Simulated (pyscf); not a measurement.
1,1-elimination: H₃C–Ga(F)–F → fluoromethane (H₃C–F) + F–Ga [singlet]

Gas phase, singlet surface, charge 0. Bonds broken: C1–Ga2, Ga2–F3. Bonds formed: C1–F3. PySCF, gas phase, ωB97X-D3(BJ)/def2-SVP geometries. Correlated levels are frozen-core, on RHF or UHF. ΔMP2 is the change of the MP2 total energy from the triple- to the quadruple-zeta basis.

Transition state (Å):

```xyz
7

C      0.3746     0.0979    -0.0311
Ga    -2.0480     0.2809    -0.5922
F     -1.1451    -1.0247     0.4676
F     -3.7565    -0.1781    -0.5520
H      0.8475    -0.6536     0.6011
H      0.3463     1.1086     0.3781
H      0.6155     0.0416    -1.0936
```

One imaginary mode, 558i cm⁻¹; descent along it reached the two sides named.

| bond | change | reactant side (Å) | saddle | product side |
|---|---|---|---|---|
| C1–Ga2 | breaks | 1.935 | 2.493 | 3.4 |
| Ga2–F3 | breaks | 1.750 | 1.909 | 2.571 |
| C1–F3 | forms | 3.3 | 1.954 | 1.388 |

Electronic energies relative to the reactant's lowest structure found (eV):

| level | barrier | reaction energy | reverse barrier |
|---|---|---|---|
| ωB97X-D3(BJ)/def2-TZVP | 3.76 | +1.81 | 1.95 |
| PBE/def2-TZVP | 3.02 | +1.51 | 1.50 |
| r²SCAN/def2-TZVP | 3.35 | +1.82 | 1.53 |
| B3LYP-D3(BJ)/def2-TZVP | 3.24 | +1.45 | 1.79 |
| PBE0-D3(BJ)/def2-TZVP | 3.50 | +1.68 | 1.81 |
| M06-2X/def2-TZVP | 3.77 | +1.81 | 1.96 |
| ωB97M-D3(BJ)/def2-TZVP | 3.55 | +1.55 | 2.00 |
| HF/def2-TZVP | 4.28 | +1.51 | 2.77 |
| MP2/def2-QZVPP | 3.88 | +1.99 | 1.89 |
| CCSD/def2-TZVPP | 3.91 | +1.80 | 2.11 |
| CCSD(T)/def2-TZVPP | 3.70 | +1.84 | 1.86 |
| CCSD(T)/def2-TZVPP + ΔMP2(QZVPP) | 3.62 | +1.77 | 1.85 |

With CCSD(T)/def2-TZVPP + ΔMP2(QZVPP) energies and thermal terms (ideal gas, 1 atm, RRHO with modes under 100 cm⁻¹ raised to 100, one conformer, R ln 2 for chiral ones without a mode under 150 cm⁻¹), in eV:

```
T (K)   ΔH‡   ΔG‡     ΔH     ΔG
-----  ----  ----  -----  -----
298    3.59  3.58  +1.79  +1.41
600    3.57  3.59  +1.74  +1.05
900    3.55  3.60  +1.69  +0.71
1200   3.52  3.62  +1.64  +0.40
```

The reactant structure behind the thermal terms keeps one soft imaginary mode, 28i cm⁻¹, so it is not quite a minimum and its entropy is approximate. One saddle was located; it need not be the lowest between these sides. The CCSD(T) − MP2 part came from the unnamed code, without density fitting, on the same reference. The frozen core leaves the outer d or s,p core shells of the metals and heavy elements correlated in the MP2 and CC values, and def2-TZVPP describes them poorly, which can shift differences by a few kcal/mol. Elements up to Kr have no core potential and no relativistic terms here.
